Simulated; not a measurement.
The input, for the program:

```yaml
crystal:
  periodic: [false, false, false]
  atoms:
    - {symbol: P, position_ang: [-0.129379, 0.007524, 1.114235]}
    - {symbol: P, position_ang: [0.133632, -0.008619, -1.109067]}
    - {symbol: H, position_ang: [0.883977, -0.972069, 1.266110]}
    - {symbol: H, position_ang: [0.781202, 1.010636, 1.295913]}
    - {symbol: H, position_ang: [-0.929792, -1.018703, -1.379009]}
    - {symbol: H, position_ang: [-0.866080, 1.013797, -1.341824]}
basis:
  gaussian: {orbitals: "6-31G*"}
magnetization: {spin_polarized: false}
hamiltonian: {pseudopotentials: {relativity: scalar}}
correlation: {method: mp2, electrons: all}
accuracy: high
nroots: 3
```

```sh
$ dft run in.yaml --threads 1 --pin off --events-out ev --progress --plain --max-ram 2393MiB
```

Q: How does this run end?

A: Refused. The input was made wrong on purpose (unknown input key), so the run isn't a sound calculation of what was asked.
```
Error: YAML parse error: error: line 16 column 1: unknown field `nroots`, expected one of crystal, accuracy, basis, kpoints, hamiltonian, magnetization, projection, total_charge, correlation, batch, efield, external_charges, scf, relax, neb, saddle, md, ramp, phonons, dielectric, real_time, elastic, magnetic_configurations, gw, evaluate, workflow, output, checkpoint, execution
  --> <input>:16:1
   |
14 | correlation: {method: mp2, electrons: all}
15 | accuracy: high
16 | nroots: 3
   | ^ unknown field `nroots`, expected one of crystal, accuracy, basis, kpoints, hamiltonian, magnetization, projection, total_charge, correlation, batch, efield, external_charges, scf, relax, neb, saddle, md, ramp, phonons, dielectric, real_time, elastic, magnetic_configurations, gw, evaluate, workflow, output, checkpoint, execution
```

Time and hardware: the MP2/6-31G* run behind this (6 atoms in its input) lasted 0.03 s of wall time on one thread of Intel Xeon at 2.5 GHz. The host was shared with other jobs. The program was a development build.
